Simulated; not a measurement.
# Relaxing curium (dhcp)

The calculation used an electronic-structure code, DFT, BLYP, plane waves (420 eV) with PAW, scalar-relativistic. (PAW data from PBE, frozen cores regenerated.)

k-point mesh 10×10×3, Fermi-Dirac smearing 0.05 eV, starting moments 7.00 ×2, -7.00 ×2 μB. The volume is held at 106.0 % of the element's usual volume; shape and atoms relax.

Starting structure:

```yaml
crystal:
  lattice:
    - [3.55615, 0.00000, 0.00000]
    - [-1.77808, 3.07972, 0.00000]
    - [0.00000, 0.00000, 11.61439]
  atoms:
    - { symbol: Cm, position: [0.00000, 0.00000, 0.00000] }
    - { symbol: Cm, position: [0.00000, 0.00000, 0.50000] }
    - { symbol: Cm, position: [0.33333, 0.66667, 0.25000] }
    - { symbol: Cm, position: [0.66667, 0.33333, 0.75000] }
```

Task: What cell and pressure does it end with?

Result: P6_3/mmc (spin ignored) with a = 3.599 Å, c = 11.338 Å (c/a = 3.150), at 0.9 GPa.

Task: How much energy does the relaxation gain?

Result: 5.1 meV per atom.

Task: Which magnetic state does it end in?

Result: ferrimagnetic, largest moment 6.89 μB in the atomic sphere; moments 6.89 ×2, -6.86 ×2 μB.

With an open f shell the SCF can settle in more than one state.

Cost: the BLYP relaxation behind this (4 atoms in its input) took 49 s (wall time) on 4 threads (processor not recorded). The program was a development build.
